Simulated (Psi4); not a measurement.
# CH6N2 (methylhydrazine): PBE/cc-pVDZ

Aim: the energy change on altering one bond length of CH6N2 (methylhydrazine) at PBE/cc-pVDZ, from 2 runs. 

Program for the calculation: Psi4 1.11.

2 further runs of the same task are left out: 2 set aside as unsound or not needed.

## 1. The system as given

The species is CH6N2 (9 atoms), meant as a singlet with charge 0. SMILES: `CNN`. The coordinates come from a PBE0-D4/def2-TZVP relaxation. This is one conformer, not always the lowest.

Bond lengths: C1–N2 1.445 Å, N2–N3 1.412 Å, C1–H4 1.102 Å, C1–H5 1.093 Å, C1–H6 1.091 Å, N2–H7 1.015 Å, N3–H8 1.017 Å, N3–H9 1.011 Å. Some angles: C1–N2–N3 110.6°, C1–N2–H7 109.7°, N3–N2–H7 111.5°, N2–C1–H4 114.0°, N2–C1–H5 108.8°, N2–C1–H6 109.0°, N2–N3–H8 112.5°, N2–N3–H9 108.7°, H4–C1–H5 108.3°, H4–C1–H6 107.9°.

## 2. Energy and gradient at PBE/cc-pVDZ

job.py reads:

```python
import psi4

psi4.set_memory(1600000000)
psi4.set_num_threads(1)
psi4.set_output_file('output.dat', False)

mol = psi4.geometry("""
0 1
C
N 1 1.444594
N 2 1.41167 1 110.56267
H 1 1.102046 2 114.00478 3 -57.66969
H 1 1.092808 4 108.32201 2 121.30493
H 1 1.090982 5 108.65465 4 -116.94315
H 2 1.015253 3 111.4761 1 -122.27278
H 3 1.017446 2 112.48951 7 -38.6335
H 3 1.010701 8 108.65583 2 -120.41336
symmetry c1
no_reorient
no_com
""")

options = {'basis': 'cc-pVDZ', 'puream': True, 'e_convergence': 1e-09, 'd_convergence': 1e-08, 'scf_type': 'pk', 'dft_radial_points': 99, 'dft_spherical_points': 590}
psi4.set_options(options)

energy_value = psi4.gradient("PBE", molecule=mol)
print('gradient / Eh bohr^-1')
print(energy_value.np.round(6))
for k, v in sorted(psi4.core.scalar_variables().items()):
    print(f'{k:45s} {v:18.10f}')
```

The run is started by

```sh
python job.py
```

output.dat:

```text
[...]
  Running in c1 symmetry.
[...]
  Nuclear repulsion =   84.563469403257827
[...]
  Multiplicity = 1
[...]
  Nalpha       = 13
  Nbeta        = 13
[...]
    Number of basis functions: 72
[...]
   @RKS iter   1:  -150.59516476655037   -2.08256e-03   1.21752e-02 DIIS/ADIIS
[...]
   @RKS iter  11:  -150.98112366109302   -3.63798e-12   5.54905e-09 DIIS
[...]
    Orbital Energies [Eh]
    ---------------------
    Doubly Occupied:
       1A    -13.995334     2A    -13.989635     3A     -9.898703
       4A     -0.872862     5A     -0.701536     6A     -0.570877
       7A     -0.457849     8A     -0.432978     9A     -0.386789
      10A     -0.341830    11A     -0.323873    12A     -0.194338
      13A     -0.171781
[...]
  @RKS Final Energy:  -150.98112366109302
   => Energetics <=
    Nuclear Repulsion Energy =             84.5634694032578267
    One-Electron Energy =                -371.1783388789318110
    Two-Electron Energy =                 156.9567910689694372
    DFT Exchange-Correlation Energy =     -21.3230452543884965
    Empirical Dispersion Energy =           0.0000000000000000
    VV10 Nonlocal Energy =                  0.0000000000000000
    Total Energy =                       -150.9811236610930223
[...]
 Multipole Moments:
 ------------------------------------------------------------------------------------
     Multipole            Electronic (a.u.)      Nuclear  (a.u.)        Total (a.u.)
 ------------------------------------------------------------------------------------
 L = 1.  Multiply by 2.5417464519 to convert [e a0] to [Debye]
 Dipole X            :         -0.4206360            1.0582488            0.6376128
 Dipole Y            :         -0.1547129            0.2345728            0.0798600
 Dipole Z            :          1.6332125           -1.3280584            0.3051541
 Magnitude           :                                                    0.7113696
[...]
  -Total Gradient:
     Atom            X                  Y                   Z
    ------   -----------------  -----------------  -----------------
       1       -0.001739285232    -0.000302830544    -0.005599038801
       2        0.013611918500    -0.000176931412    -0.003467241340
       3        0.010731723483     0.002444514220     0.013828955305
       4       -0.008906298285     0.005692178127     0.006597397529
       5       -0.000429452607    -0.010402363720     0.003987553529
       6        0.009325045612     0.005247112980     0.004075999097
       7       -0.012139217070    -0.008246267707    -0.003662003683
       8       -0.013801087509     0.005912584394    -0.002460384382
       9        0.003347053322    -0.000167544202    -0.013300902954
[...]
```

On the terminal:

```text
gradient / Eh bohr^-1
[[-0.001739 -0.000303 -0.005599]
 [ 0.013612 -0.000177 -0.003467]
 [ 0.010732  0.002445  0.013829]
 [-0.008906  0.005692  0.006597]
 [-0.000429 -0.010402  0.003988]
 [ 0.009325  0.005247  0.004076]
 [-0.012139 -0.008246 -0.003662]
 [-0.013801  0.005913 -0.00246 ]
 [ 0.003347 -0.000168 -0.013301]]
CURRENT ENERGY                                   -150.9811236611
CURRENT REFERENCE ENERGY                         -150.9811236611
DD SOLVATION ENERGY                                 0.0000000000
DFT FUNCTIONAL TOTAL ENERGY                      -150.9811236611
DFT TOTAL ENERGY                                 -150.9811236611
DFT VV10 ENERGY                                     0.0000000000
DFT XC ENERGY                                     -21.3230452544
GRID ELECTRONS ALPHA                               13.0000003393
GRID ELECTRONS BETA                                13.0000003393
GRID ELECTRONS TOTAL                               26.0000006787
NUCLEAR REPULSION ENERGY                           84.5634694033
ONE-ELECTRON ENERGY                              -371.1783388789
PCM POLARIZATION ENERGY                             0.0000000000
PE ENERGY                                           0.0000000000
SCF ITERATION ENERGY                             -150.9811236611
SCF ITERATIONS                                     11.0000000000
SCF TOTAL ENERGY                                 -150.9811236611
TWO-ELECTRON ENERGY                               156.9567910690
XC GRID RADIAL POINTS                              99.0000000000
XC GRID SPHERICAL POINTS                          590.0000000000
XC GRID TOTAL POINTS                           497560.0000000000
```

Wall time 42 s (1 thread of Intel Xeon Platinum 8259CL at 2.50GHz (Skylake/Cascade Lake), shared host); peak memory 0.82 GiB.

## 3. The distorted shape

ch6n2.in reads:

```
memory 1600 mb

molecule m {
  0 1
  C     -0.521293     1.211327    -0.184086
  N      0.728007     0.612927     0.225814
  N      0.497907    -0.439573     1.138014
  H     -1.228393     0.502227    -0.644186
  H     -0.312193     2.004927    -0.905686
  H     -1.007893     1.651527     0.687514
  H      1.237507     0.291727    -0.591486
  H      0.164900    -1.755100     0.439600
  H      1.329507    -0.571773     1.697014
  symmetry c1
  no_reorient
  no_com
}

set basis cc-pVDZ
set puream true
set e_convergence 1e-09
set d_convergence 1e-08
set scf_type pk
set dft_radial_points 99
set dft_spherical_points 590

e, wfn = gradient("pbe", return_wfn=True)
oeprop(wfn, "WIBERG_LOWDIN_INDICES", "QUADRUPOLE", "MULLIKEN_CHARGES")
```

The run is started by

```sh
psi4 -i ch6n2.in -o ch6n2.out -n 1
```

ch6n2.out (excerpt; [...] marks lines left out):

```text
[...]
  Running in c1 symmetry.
[...]
  Nuclear repulsion =   82.793322960441998
[...]
  Multiplicity = 1
[...]
  Nalpha       = 13
  Nbeta        = 13
[...]
    Number of basis functions: 72
[...]
   @RKS iter   1:  -150.47394375558346   -3.84949e-02   1.25529e-02 ADIIS/DIIS
[...]
   @RKS iter  13:  -150.92042809043807   -7.67386e-13   1.27436e-09 DIIS
[...]
  @RKS Final Energy:  -150.92042809043807
   => Energetics <=
    Nuclear Repulsion Energy =             82.7933229604419978
    One-Electron Energy =                -367.5144574846698333
    Two-Electron Energy =                 154.9742717217393420
    DFT Exchange-Correlation Energy =     -21.1735652879495291
    Empirical Dispersion Energy =           0.0000000000000000
    VV10 Nonlocal Energy =                  0.0000000000000000
    Total Energy =                       -150.9204280904380653
[...]
  -Total Gradient:
     Atom            X                  Y                   Z
    ------   -----------------  -----------------  -----------------
       1       -0.001754603983     0.001381980069     0.000363864158
       2        0.001538160577     0.017742073959    -0.021323133681
       3        0.044838650987     0.033835546534     0.042635936692
       4        0.006155745635     0.007922177616     0.004484201936
       5       -0.002180378377    -0.007897211836     0.007181706094
       6        0.005061888723    -0.003826305086    -0.008500053442
       7       -0.011110304128    -0.000335053974     0.010247801421
       8       -0.021956849278    -0.062639006558    -0.036749904695
       9       -0.020592710692     0.013815307413     0.001659471237
[...]
 Multipole Moments:
 ------------------------------------------------------------------------------------
[...]
  Mulliken Charges: (a.u.)
   Center  Symbol    Alpha    Beta     Spin     Total
       1     C     2.97605  2.97605  0.00000  0.04791
       2     N     3.56749  3.56749  0.00000 -0.13498
       3     N     3.60184  3.60184  0.00000 -0.20368
       4     H     0.49374  0.49374  0.00000  0.01253
       5     H     0.48976  0.48976  0.00000  0.02048
       6     H     0.47935  0.47935  0.00000  0.04131
       7     H     0.45447  0.45447  0.00000  0.09107
       8     H     0.49153  0.49153  0.00000  0.01694
       9     H     0.44579  0.44579  0.00000  0.10843
   Total alpha = 13.00000, Total beta = 13.00000, Total charge = -0.00000
[...]
```

It took 51 s on 1 thread of Intel Xeon Platinum 8259CL at 2.50GHz (Skylake/Cascade Lake), shared host; peak memory 0.81 GiB.

## 4. Summary of results

At PBE/cc-pVDZ:

| quantity | value |
| --- | --- |
| first shape: total energy | -150.98112 Eh |
| first shape: dipole moment | 1.81 D |
| first shape: HOMO energy | -4.67 eV |
| first shape: LUMO energy | 0.93 eV |
| first shape: HOMO–LUMO gap | 5.61 eV |
| first shape: largest force on an atom | 0.909 eV/Å |
| distorted shape: total energy | -150.92043 Eh |
| distorted shape: dipole moment | 1.53 D |
| distorted shape: HOMO energy | -5.12 eV |
| distorted shape: LUMO energy | -1.35 eV |
| distorted shape: HOMO–LUMO gap | 3.76 eV |
| distorted shape: largest force on an atom | 3.901 eV/Å |
| energy change with the N3–H8 bond stretched from 1.017 to 1.526 Å | 1.652 eV |

What this shows: One bond (distorted shape) is far stretched, which a spin-restricted single reference describes badly; a broken-symmetry solution may lie lower. With the N3–H8 bond stretched from 1.017 to 1.526 Å the energy rises by 1.65 eV (38 kcal/mol). The first shape isn't relaxed at this level, so the change isn't measured from a minimum. A restricted reference can't describe the breaking bond well at this length. The largest force (first shape) is 0.91 eV/Å: the shape isn't a stationary point for this species at this level. Mulliken charges (distorted shape) run from -0.20 on N3 to +0.11 on H9.
